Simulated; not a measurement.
**CsB3: from a trial structure to a relaxed crystal**

Method: DFT PBE, scalar-relativistic, plane waves, PAW. Cutoff 420 eV, Γ-centred k mesh, Gaussian smearing, no spin polarisation in the final step.

CsB3 was placed on the AlF3 structure type (R-3c, No. 167), with Cs in place of Al, B in place of F, at a guessed volume.

```yaml
crystal:
  lattice:
    - [2.89783, 1.67306, 4.87670]
    - [-2.89783, 1.67306, 4.87670]
    - [0.00000, -3.34612, 4.87670]
  atoms:
    - { symbol: Cs, position: [0.50000, 0.50000, 0.50000] }
    - { symbol: Cs, position: [0.00000, 0.00000, 0.00000] }
    - { symbol: B, position: [0.17750, 0.32250, 0.75000] }
    - { symbol: B, position: [0.75000, 0.17750, 0.32250] }
    - { symbol: B, position: [0.32250, 0.75000, 0.17750] }
    - { symbol: B, position: [0.82250, 0.67750, 0.25000] }
    - { symbol: B, position: [0.25000, 0.82250, 0.67750] }
    - { symbol: B, position: [0.67750, 0.25000, 0.82250] }
```

Cell and atoms relax at zero pressure; the relaxation can't lower the symmetry of the start. After a coarse first stage the cell is made exact in the group found at 0.06 Å.

The zero of energy is the elements' standard structures at the same level; no fitted shifts are applied.

Problem. Describe the relaxed structure.

Solution. It keeps R-3c (No. 167), but not the shape of the type it started on. Conventional cell: a = 7.316 Å, c = 15.068 Å. Cs is coordinated by 12 B at 3.70–3.87 Å; B has 2 B at 1.54 Å.

```cif
data_structure
_symmetry_space_group_name_H-M 'R-3c:H'
_symmetry_Int_Tables_number 167
_cell_length_a 7.3164
_cell_length_b 7.3164
_cell_length_c 15.0677
_cell_angle_alpha 90.000
_cell_angle_beta 90.000
_cell_angle_gamma 120.000
_cell_volume 698.51
loop_
_atom_site_label
_atom_site_type_symbol
_atom_site_symmetry_multiplicity
_atom_site_Wyckoff_symbol
_atom_site_fract_x
_atom_site_fract_y
_atom_site_fract_z
_atom_site_occupancy
Cs1 Cs 6 b 0.33333 0.66667 0.16667 1
B1 B 18 e 0.45508 0.66667 0.41667 1
```

Problem. What are its volume, energy, density and gap?

Solution. The volume per atom is 29.10 Å³. The density is 2.36 g/cm³. The energy over the elements is 1.374 eV/atom. The gap on the 6×6×6 mesh is 0.68 eV.

The final run used a 6×6×6 mesh on its 8-atom cell and 0.02 eV smearing. A structure relaxed within its symmetry needn't be a true minimum.

Cost: 3 runs of about 2.9 core-minutes in all, on Intel Xeon (Ice Lake) (shared hosts).